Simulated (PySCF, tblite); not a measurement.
# C3H6O2: changes of charge

What do calculations give for the changes of charge of C3H6O2 (`CCOC=O`)?

Computed with tblite 0.8.0 and PySCF 2.14.0 and routines of our own; the level stands in each step. Atoms count from 0.

## 1. The starting structure

11 atoms, charge 0, multiplicity 1; geometry from: start built from the parent or by distance geometry.

## 2. Relaxing the molecule with GFN2-xTB

Job settings and geometry (Å):

```
{"job": {"kind": "relax", "xc": "GFN2-xTB", "basis": "xTB"}, "charge": 0, "multiplicity": 1}
C     -1.208500     0.608200    -0.016500
C     -0.442700    -0.660500     0.127100
O      0.844900    -0.405200     0.785500
C      1.835500    -0.032300    -0.071500
O      1.778400     0.062700    -1.253000
H     -0.711500     1.318900    -0.671400
H     -1.355000     1.115700     0.945400
H     -2.198900     0.419200    -0.434100
H     -0.285100    -1.185200    -0.812000
H     -0.985700    -1.361000     0.809400
H      2.739500     0.124800     0.539200
```

Launch:

```bash
$ OMP_NUM_THREADS=1 python redox_run.py task.json out
```

The driver reads the jobs from task.json and runs them one after another.

Standard output:

```text
step      E/eV     max force
  0    -479.12910    1.805
  1    -479.20396    1.267
  2    -479.21501    0.773
  3    -479.22322    0.239
  4    -479.22683    0.195
  5    -479.23076    0.196
  6    -479.23201    0.109
  7    -479.23276    0.071
  8    -479.23320    0.067
  9    -479.23349    0.053
 10    -479.23361    0.028
 11    -479.23368    0.026
 12    -479.23377    0.035
 13    -479.23385    0.032
 14    -479.23391    0.020
 15    -479.23394    0.013
 16    -479.23395    0.010
```

The steps of the relaxation:

```tsv
step	energy from step 0 (eV)	largest force (eV/Å)
0	0.0000	1.8051
1	-0.0749	1.2672
2	-0.0859	0.7734
3	-0.0941	0.2388
4	-0.0977	0.1953
5	-0.1017	0.1961
6	-0.1029	0.1091
7	-0.1037	0.0711
8	-0.1041	0.0669
9	-0.1044	0.0532
10	-0.1045	0.0279
11	-0.1046	0.0255
12	-0.1047	0.0348
13	-0.1048	0.0317
14	-0.1048	0.0202
15	-0.1048	0.0126
16	-0.1048	0.0098
```

Distances of close pairs at the start and the end, largest changes first:

```tsv
bond	before (Å)	after (Å)	change (Å)
O2–C3	1.362	1.319	-0.043
C1–O2	1.469	1.434	-0.034
C0–C1	1.489	1.521	+0.033
C1–H9	1.119	1.092	-0.027
C0–H6	1.097	1.087	-0.010
C3–O4	1.187	1.195	+0.009
C1–H8	1.087	1.095	+0.008
C0–H7	1.091	1.086	-0.005
```

The end geometry stands in the next job.

## 3. Infrared spectrum with GFN2-xTB

Job settings and geometry (Å):

```
{"job": {"kind": "ir", "xc": "GFN2-xTB", "basis": "xTB"}, "charge": 0, "multiplicity": 1}
C     -1.226190     0.626880    -0.016500
C     -0.438916    -0.664621     0.147988
O      0.839803    -0.414559     0.747536
C      1.820036    -0.053075    -0.057650
O      1.771738     0.066881    -1.245875
H     -0.697120     1.300256    -0.686592
H     -1.354938     1.114721     0.946571
H     -2.202354     0.406964    -0.438495
H     -0.284996    -1.142635    -0.824856
H     -0.943074    -1.354129     0.827653
H      2.726858     0.118659     0.548292
```

Standard output:

```text
mode    cm-1     km/mol
  1      58.0      1.87
  2     202.7      2.05
  3     258.3      8.74
  4     303.4     13.60
  5     467.7     18.19
  6     724.7     15.24
  7     829.9     10.53
  8     888.6      9.94
  9     942.4     11.37
 10    1043.4     13.20
 11    1099.2      8.04
 12    1138.6    118.81
 13    1177.7    144.25
 14    1255.4     10.05
 15    1320.6      2.12
 16    1356.5     31.37
 17    1399.6      7.64
 18    1438.4      1.39
 19    1478.6      6.18
 20    1488.0      4.29
 21    1790.3    485.76
 22    2821.9    102.74
 23    2947.6     15.15
 24    2984.9     16.44
 25    3047.1     20.84
 26    3049.0     14.07
 27    3057.0     21.31
ZPE 230.695  H(298)-E 248.343  G(298)-E 155.081 kJ/mol  S 312.80 J/(mol K)
```

Which atoms move in the most intense modes:

```tsv
cm⁻¹	km/mol	atoms
468	18.2	O2 43 %, C0 13 %
1139	118.8	C1 21 %, C3 19 %, O2 19 %, H9 11 %
1178	144.2	O2 34 %, C3 16 %, C1 12 %
1356	31.4	H10 84 %
1790	485.8	C3 60 %, O4 38 %
2822	102.7	H10 94 %
3047	20.8	H6 91 %
3057	21.3	H7 91 %
```

## 4. Optimising the geometry at PBE0-D3(BJ)/def2-SVP

The job, as its differences from that of step 3:

```diff
@@ -1,2 +1,2 @@
-{"job": {"kind": "ir", "xc": "GFN2-xTB", "basis": "xTB"}, "charge": 0, "multiplicity": 1}
+{"job": {"xc": "PBE0", "basis": "def2-SVP", "d3": "d3bj", "grid": 1, "kind": "geom"}, "charge": 0, "multiplicity": 1}
 C     -1.226190     0.626880    -0.016500
```

Standard output:

```text
step   0  E = -267.88638756  max force = 0.012060
step   1  E = -267.88708970  max force = 0.003333
step   2  E = -267.88711934  max force = 0.000653
step   3  E = -267.88711824  max force = 0.000393
optimisation converged
```

It took 8.2 s on 1 thread of Intel Xeon 6975P-C, shared host.

Relaxation path:

```tsv
step	energy from step 0 (eV)	largest force component (eV/Å)
0	0.0000	0.6202
1	-0.0191	0.1714
2	-0.0199	0.0336
3	-0.0199	0.0202
```

Close pairs (by a distance rule), those that changed most:

```tsv
bond	before (Å)	after (Å)	change (Å)
C0–H7	1.086	1.100	+0.014
C0–H6	1.087	1.100	+0.013
C0–H5	1.087	1.099	+0.012
O2–C3	1.319	1.329	+0.010
C0–C1	1.521	1.512	-0.010
C1–H9	1.092	1.098	+0.007
C3–H10	1.104	1.110	+0.006
C1–H8	1.095	1.100	+0.006
```

The final coordinates are the input of the step that follows.

```tsv
at the end point	value
point group (found at 0.08 Å tolerance)	C1
rotational constants (GHz, main isotopes)	10.130, 3.845, 3.225
dipole moment (D)	1.85
```

## 5. Harmonic vibrations (C3H6O2): PBE0-D3(BJ)/def2-SVP

Job settings and geometry (Å):

```
{"job": {"xc": "PBE0", "basis": "def2-SVP", "d3": "d3bj", "grid": 2, "kind": "hessian"}, "charge": 0, "multiplicity": 1}
C     -1.212789     0.623907    -0.071848
C     -0.444026    -0.660372     0.139414
O      0.809852    -0.424560     0.789299
C      1.824502    -0.051339     0.016127
O      1.787003     0.102065    -1.171361
H     -0.682904     1.283668    -0.773233
H     -1.355009     1.156184     0.880227
H     -2.204409     0.402283    -0.493843
H     -0.258434    -1.168983    -0.818589
H     -0.981742    -1.345331     0.808920
H      2.727445     0.093418     0.646087
```

Standard output:

```text
coarse grid: 9152 points
cycle   1  E = -267.6995209988  dE =  6.498e-01  |g| = 8.358e-01  |ddm| = 3.282e+00
cycle   2  E = -267.3833575048  dE =  3.162e-01  |g| = 1.528e+00  |ddm| = 1.784e+00
cycle   3  E = -267.8242937974  dE = -4.409e-01  |g| = 2.547e-01  |ddm| = 1.301e+00
cycle   4  E = -267.8361633466  dE = -1.187e-02  |g| = 7.729e-02  |ddm| = 2.358e-01
cycle   5  E = -267.8372010141  dE = -1.038e-03  |g| = 1.624e-02  |ddm| = 5.443e-02
cycle   6  E = -267.8372588093  dE = -5.780e-05  |g| = 4.320e-03  |ddm| = 1.538e-02
cycle   7  E = -267.8372629436  dE = -4.134e-06  |g| = 8.339e-04  |ddm| = 3.843e-03
final grid: 88272 points
cycle   8  E = -267.8871168531  dE = -1.122e-05  |g| = 1.144e-02  |ddm| = 2.288e-02
cycle   9  E = -267.8870860918  dE =  3.076e-05  |g| = 1.717e-02  |ddm| = 1.989e-02
cycle  10  E = -267.8871421811  dE = -5.609e-05  |g| = 1.960e-03  |ddm| = 1.224e-02
cycle  11  E = -267.8871429319  dE = -7.508e-07  |g| = 3.119e-04  |ddm| = 1.497e-03
cycle  12  E = -267.8871429491  dE = -1.724e-08  |g| = 1.112e-04  |ddm| = 3.189e-04
cycle  13  E = -267.8871429518  dE = -2.685e-09  |g| = 1.325e-05  |ddm| = 9.992e-05
cycle  14  E = -267.8871429519  dE = -4.070e-11  |g| = 4.195e-06  |ddm| = 1.638e-05
converged SCF energy = -267.8871429519

mode    cm-1
  1      86.7
  2     231.9
  3     264.5
  4     335.8
  5     472.3
  6     763.5
  7     831.0
  8     876.2
  9    1048.1
 10    1053.1
 11    1124.9
 12    1180.6
 13    1260.1
 14    1335.6
 15    1375.0
 16    1405.1
 17    1421.3
 18    1456.6
 19    1468.0
 20    1481.9
 21    1880.0
 22    3061.3
 23    3068.2
 24    3096.9
 25    3160.6
 26    3168.2
 27    3183.0
ZPE 239.794  H(298)-E 256.917  G(298)-E 164.706 kJ/mol  S 309.28 J/(mol K)
```

Run time: 96 s. Hardware: 1 thread of Intel Xeon 6975P-C, shared host; peak memory 1.6 GiB.

Zero-point energy 239.79 kJ/mol (xTB gave 230.69).

## 6. Single point (C3H6O2): wB97X-D3(BJ)/ma-def2-TZVP

Geometry: PBE0-D3(BJ)/def2-SVP.

The job, as its differences from that of step 5:

```diff
@@ -1,2 +1,2 @@
-{"job": {"xc": "PBE0", "basis": "def2-SVP", "d3": "d3bj", "grid": 2, "kind": "hessian"}, "charge": 0, "multiplicity": 1}
+{"job": {"kind": "sp", "xc": "wB97X", "basis": "ma-def2-TZVP", "d3": "d3bj", "grid": 2}, "charge": 0, "multiplicity": 1}
 C     -1.212789     0.623907    -0.071848
```

Standard output:

```text
coarse grid: 9152 points
cycle   1  E = -268.4243378762  dE =  8.207e-01  |g| = 9.010e-01  |ddm| = 2.262e+00
cycle   2  E = -268.3582872820  dE =  6.605e-02  |g| = 1.159e+00  |ddm| = 1.198e+00
cycle   3  E = -268.5785730162  dE = -2.203e-01  |g| = 1.175e-01  |ddm| = 6.529e-01
cycle   4  E = -268.5804107697  dE = -1.838e-03  |g| = 6.177e-02  |ddm| = 8.417e-02
cycle   5  E = -268.5810608055  dE = -6.500e-04  |g| = 8.818e-03  |ddm| = 4.222e-02
cycle   6  E = -268.5810825206  dE = -2.172e-05  |g| = 3.148e-03  |ddm| = 1.256e-02
cycle   7  E = -268.5810859202  dE = -3.400e-06  |g| = 8.786e-04  |ddm| = 4.826e-03
final grid: 88272 points
cycle   8  E = -268.5774033371  dE = -4.192e-05  |g| = 6.197e-03  |ddm| = 3.715e-02
cycle   9  E = -268.5774029207  dE =  4.164e-07  |g| = 6.465e-03  |ddm| = 6.474e-03
cycle  10  E = -268.5774093488  dE = -6.428e-06  |g| = 3.610e-04  |ddm| = 2.951e-03
cycle  11  E = -268.5774093708  dE = -2.202e-08  |g| = 2.243e-04  |ddm| = 4.659e-04
cycle  12  E = -268.5774093805  dE = -9.754e-09  |g| = 6.240e-05  |ddm| = 1.925e-04
converged SCF energy = -268.5774093805
```

Wall time 9 s (1 thread of Intel Xeon 6975P-C, shared host); peak memory 0.69 GiB.

Orbitals, density, ELF and potential are computed afterwards from the orbital file.

Frontier orbitals at wB97X/ma-def2-TZVP, with the share of their density that lies nearest to each atom:

```tsv
orbital	energy (eV)	lies on
HOMO	-10.86	O4 70 %; H10 11 %; O2 10 %
LUMO	1.20	H9 22 %; H7, H10 about 17 % each; H6 13 %
```

ELF in a plane through or near 5 of the atoms.

Ten even steps from ' ' (0.00) to '@' (1.00):
```
                                                        
                                                        
                                                        
                                ..                      
                            ==%%%%**..                  
                ......      %%@@@@@@--                  
              ..--==--..    @@@@@@@@==..                
              ..==****::    %%@@@@%%++==++++::          
            ..::++####::    --##**::##@@@@@@##..        
          ::==++::----::..  ==##==::@@@@@@@@@@::        
        ..--++**==--**++==++--##@@****%%@@@@##..        
          ..::----==++****++++::++--..::++++::          
                ..::++++----==##%%++                    
                  ..--::..::%%@@@@@@--                  
                          ..%%@@@@@@**..                
                            **@@@@@@==                  
                            ..==++::                    
                                                        
                                                        
                                                        
```
The map spans 10.6 Å across and 8.5 Å up, centred on the molecule. Atoms in the plane (x, y in Å): C0 (1.3, 0.5), C1 (0.4, -0.7), C3 (-1.8, 0.2), H5 (0.9, 1.4), H7 (2.2, 0.3).

log10 of the density (e/Å³) in the same plane.

Ten even steps from ' ' (-4.0) to '@' (1.4):
```
                                                        
                                                        
                              ......                    
              ..............::::::::::..                
          ....::::--::::::::--======--::::..            
        ..::::--======------==++++++==----::..          
        ::----==++++++======++####**++++==--::..        
      ..::====++******++++++**######****++==--::..      
      ::--==++**######**++++**####%%####**++==::..      
    ..::--++**##%%@@##********####%%######++==--..      
    ..::--==++**####################******====::..      
      ..--====++****########@@%%##**++++==----::        
      ..::----==++++******########**++==--::::..        
        ....::----==++++++**######**==--::....          
            ..::::----====++******++==--::              
                ..::::::----==++++==--::..              
                    ......::--------::..                
                          ....::::....                  
                                                        
                                                        
```
The map spans 10.6 Å across and 8.5 Å up, centred on the molecule. Atoms in the plane (x, y in Å): C0 (1.3, 0.5), C1 (0.4, -0.7), C3 (-1.8, 0.2), H5 (0.9, 1.4), H7 (2.2, 0.3).

On the surface of density 0.002 e/bohr³ the electrostatic potential runs from -1.57 V near O4 to 1.15 V near H10.

## 7. Single point (C3H6O2+ (doublet)): wB97X-D3(BJ)/ma-def2-TZVP

Geometry: PBE0-D3(BJ)/def2-SVP, that of another charge or spin state.

The job, as its differences from that of step 6:

```diff
@@ -1,2 +1,2 @@
-{"job": {"kind": "sp", "xc": "wB97X", "basis": "ma-def2-TZVP", "d3": "d3bj", "grid": 2}, "charge": 0, "multiplicity": 1}
+{"job": {"kind": "sp", "xc": "wB97X", "basis": "ma-def2-TZVP", "d3": "d3bj", "grid": 2}, "charge": 1, "multiplicity": 2}
 C     -1.212789     0.623907    -0.071848
```

Standard output:

```text
final grid: 88272 points
cycle   1  E = -268.1759718311  dE = -1.294e-10  |g| = 6.086e-06  |ddm| = 1.275e-05
converged SCF energy = -268.1759718311
```

Wall time 50 s (1 thread of Intel Xeon 6975P-C, shared host); peak memory 0.81 GiB.

## 8. Relaxing the molecule with GFN2-xTB

This step treats C3H6O2+ (doublet), labelled `CC[O+]C=O` (the label fixes atoms and charge, not where charge and spin sit).

Job settings and geometry (Å):

```
{"job": {"kind": "relax", "xc": "GFN2-xTB", "basis": "xTB"}, "charge": 1, "multiplicity": 2}
C     -1.196500     0.617800    -0.077100
C     -0.454800    -0.651700     0.116400
O      0.827300    -0.432200     0.792500
C      1.822000    -0.036700    -0.004500
O      1.783800     0.098200    -1.160000
H     -0.693900     1.281900    -0.782000
H     -1.354600     1.162000     0.869200
H     -2.193000     0.411300    -0.488800
H     -0.249400    -1.175800    -0.819800
H     -0.991100    -1.348000     0.814200
H      2.720500     0.089500     0.639200
```

Standard output:

```text
step      E/eV     max force
  0    -464.15878    2.510
  1    -464.19458    2.353
  2    -464.24520    0.526
  3    -464.25580    0.399
  4    -464.26827    0.479
  5    -464.27655    0.315
  6    -464.28242    0.228
  7    -464.29037    0.368
  8    -464.29990    0.464
  9    -464.30846    0.344
 10    -464.31406    0.211
 11    -464.31864    0.196
 12    -464.32338    0.242
 13    -464.32836    0.189
 14    -464.33240    0.165
 15    -464.33626    0.223
 16    -464.34254    0.319
 17    -464.35290    0.489
 18    -464.36769    0.614
 19    -464.38560    0.493
 20    -464.40469    1.013
 21    -464.39752    1.576
 22    -464.44739    0.677
 23    -464.46960    0.352
 24    -464.49924    1.060
 25    -464.53384    0.910
 26    -464.56429    0.556
 27    -464.57620    0.507
 28    -464.59618    0.313
 29    -464.60768    0.197
 30    -464.61094    0.187
 31    -464.61746    0.264
 32    -464.62469    0.327
 33    -464.63490    0.279
 34    -464.64389    0.234
 35    -464.65089    0.191
 36    -464.65493    0.226
 37    -464.65730    0.221
 38    -464.65907    0.146
 39    -464.66020    0.097
 40    -464.66094    0.080
 41    -464.66153    0.069
 42    -464.66212    0.064
 43    -464.66269    0.058
 44    -464.66309    0.043
 45    -464.66333    0.037
 46    -464.66350    0.038
 47    -464.66370    0.045
 48    -464.66395    0.045
 49    -464.66422    0.046
 50    -464.66442    0.048
 51    -464.66457    0.037
 52    -464.66474    0.040
 53    -464.66498    0.041
 54    -464.66524    0.051
 55    -464.66546    0.050
 56    -464.66566    0.037
 57    -464.66583    0.038
 58    -464.66595    0.028
 59    -464.66600    0.018
 60    -464.66602    0.012
 61    -464.66603    0.015
 62    -464.66605    0.015
 63    -464.66606    0.010
 64    -464.66607    0.007
```

The steps of the relaxation: (not every step is listed)

```tsv
step	energy from step 0 (eV)	largest force (eV/Å)
0	0.0000	2.5102
1	-0.0358	2.3526
2	-0.0864	0.5258
3	-0.0970	0.3988
4	-0.1095	0.4789
5	-0.1178	0.3154
6	-0.1236	0.2281
7	-0.1316	0.3675
8	-0.1411	0.4642
13	-0.1696	0.1892
18	-0.2089	0.6139
23	-0.3108	0.3521
28	-0.4374	0.3126
33	-0.4761	0.2794
38	-0.5003	0.1462
43	-0.5039	0.0581
48	-0.5052	0.0448
53	-0.5062	0.0406
58	-0.5072	0.0277
59	-0.5072	0.0180
60	-0.5072	0.0124
61	-0.5072	0.0149
62	-0.5073	0.0150
63	-0.5073	0.0100
64	-0.5073	0.0066
```

Close pairs (by a distance rule), those that changed most:

```tsv
bond	before (Å)	after (Å)	change (Å)
C0–H5	1.091	1.140	+0.049
O2–C3	1.335	1.288	-0.046
C3–O4	1.164	1.205	+0.042
C1–O2	1.466	1.439	-0.027
C1–H9	1.122	1.104	-0.018
C0–H6	1.103	1.092	-0.011
C0–C1	1.483	1.493	+0.010
C0–H7	1.098	1.089	-0.009
```

The final coordinates are the input of the step that follows.

## 9. Infrared spectrum with GFN2-xTB

Job settings and geometry (Å):

```
{"job": {"kind": "ir", "xc": "GFN2-xTB", "basis": "xTB"}, "charge": 1, "multiplicity": 2}
C     -1.065094     0.551582    -0.152085
C     -0.503294    -0.784975     0.206087
O      0.873041    -0.744970     0.624699
C      1.662270     0.083294     0.032444
O      1.381899     0.962020    -0.743703
H     -0.301597     1.040663    -0.843363
H     -1.133031     1.245489     0.688418
H     -1.999845     0.482158    -0.706131
H     -0.585984    -1.511961    -0.613664
H     -1.028390    -1.216092     1.076729
H      2.720361    -0.090925     0.329841
```

Standard output:

```text
mode    cm-1     km/mol
  1     188.7      0.70
  2     311.5      6.88
  3     357.0     36.57
  4     414.0     59.19
  5     472.2     18.13
  6     727.4      3.23
  7     773.2     33.56
  8     861.3     24.70
  9     890.3      1.28
 10     961.0      4.68
 11    1041.9     38.49
 12    1073.7     24.81
 13    1123.8      3.98
 14    1145.8     14.78
 15    1191.1     41.10
 16    1216.7     39.24
 17    1270.9     33.19
 18    1288.7     41.25
 19    1352.1    119.52
 20    1389.0     17.13
 21    1669.6    176.13
 22    2435.6    174.88
 23    2725.3    237.17
 24    2838.7    115.70
 25    2914.6     17.54
 26    2997.3     42.53
 27    3037.2     28.08
ZPE 219.327  H(298)-E 235.566  G(298)-E 144.355 kJ/mol  S 305.92 J/(mol K)
```

The strongest bands and the atoms that carry them (share of the mass-weighted mode):

```tsv
cm⁻¹	km/mol	atoms
414	59.2	H10 19 %, C3 16 %, O4 14 %, O2 13 %
1289	41.2	H6 28 %, H8 25 %, H5 15 %, H7 12 %
1352	119.5	H8 45 %, H9 35 %
1670	176.1	C3 60 %, O4 36 %
2436	174.9	H5 93 %
2725	237.2	H10 93 %
2839	115.7	H9 91 %
2997	42.5	H6 87 %
```

## 10. Relaxing the molecule at PBE0-D3(BJ)/def2-SVP

This step treats C₃H₆O₂+ (doublet), labelled `CC[O+]C=O` (the label fixes atoms and charge, not where charge and spin sit).

The job, as its differences from that of step 9:

```diff
@@ -1,2 +1,2 @@
-{"job": {"kind": "ir", "xc": "GFN2-xTB", "basis": "xTB"}, "charge": 1, "multiplicity": 2}
+{"job": {"xc": "PBE0", "basis": "def2-SVP", "d3": "d3bj", "grid": 1, "kind": "geom"}, "charge": 1, "multiplicity": 2}
 C     -1.065094     0.551582    -0.152085
```

Standard output:

```text
step   0  E = -267.50939070  max force = 0.039010
step   1  E = -267.51312269  max force = 0.009956
step   2  E = -267.51356524  max force = 0.004251
step   3  E = -267.51455613  max force = 0.010888
step   4  E = -267.43698706  max force = 0.099952
step   5  E = -267.49668570  max force = 0.067049
step   6  E = -267.51315366  max force = 0.029397
step   7  E = -267.51509808  max force = 0.021068
step   8  E = -267.51632857  max force = 0.021692
step   9  E = -267.51584185  max force = 0.040191
step  10  E = -267.52073506  max force = 0.026373
step  11  E = -267.52357956  max force = 0.016749
step  12  E = -267.52635656  max force = 0.017047
step  13  E = -267.52814790  max force = 0.012845
step  14  E = -267.53018413  max force = 0.003930
step  15  E = -267.53057044  max force = 0.002725
step  16  E = -267.53073921  max force = 0.001865
step  17  E = -267.53077369  max force = 0.002385
step  18  E = -267.53072175  max force = 0.006724
step  19  E = -267.53077481  max force = 0.003816
step  20  E = -267.53081050  max force = 0.000946
step  21  E = -267.53082040  max force = 0.000624
step  22  E = -267.53081829  max force = 0.000488
step  23  E = -267.53081128  max force = 0.000463
step  24  E = -267.53080875  max force = 0.000419
step  25  E = -267.53081087  max force = 0.000210
optimisation converged
```

Wall time 87 s (1 thread of Intel Xeon 6975P-C, shared host).

The steps of the relaxation: (the energy doesn't fall at every step)

```tsv
step	energy from step 0 (eV)	largest force component (eV/Å)
0	0.0000	2.0060
1	-0.1016	0.5120
2	-0.1136	0.2186
3	-0.1406	0.5599
4	1.9702	5.1397
5	0.3457	3.4478
6	-0.1024	1.5117
7	-0.1553	1.0834
8	-0.1888	1.1154
9	-0.1755	2.0667
10	-0.3087	1.3562
11	-0.3861	0.8613
12	-0.4617	0.8766
13	-0.5104	0.6605
14	-0.5658	0.2021
15	-0.5763	0.1401
16	-0.5809	0.0959
17	-0.5819	0.1226
18	-0.5804	0.3458
19	-0.5819	0.1962
20	-0.5829	0.0486
21	-0.5831	0.0321
22	-0.5831	0.0251
23	-0.5829	0.0238
24	-0.5828	0.0215
25	-0.5829	0.0108
```

Close pairs (by a distance rule), those that changed most:

```tsv
bond	before (Å)	after (Å)	change (Å)
C0–H5	1.140	2.054	+0.914
O4–H5	1.688	0.992	-0.696
C3–O4	1.205	1.266	+0.061
C1–O2	1.439	1.477	+0.038
O2–C3	1.288	1.259	-0.030
C0–C1	1.493	1.476	-0.017
C3–H10	1.113	1.100	-0.013
C0–H7	1.089	1.094	+0.005
```

The end geometry stands in the next job.

```tsv
at the end point	value
point group (found at 0.08 Å tolerance)	C1
rotational constants (GHz, main isotopes)	8.936, 4.553, 3.276
⟨S²⟩	0.754
```

(Part 1 of 2 ends here.)
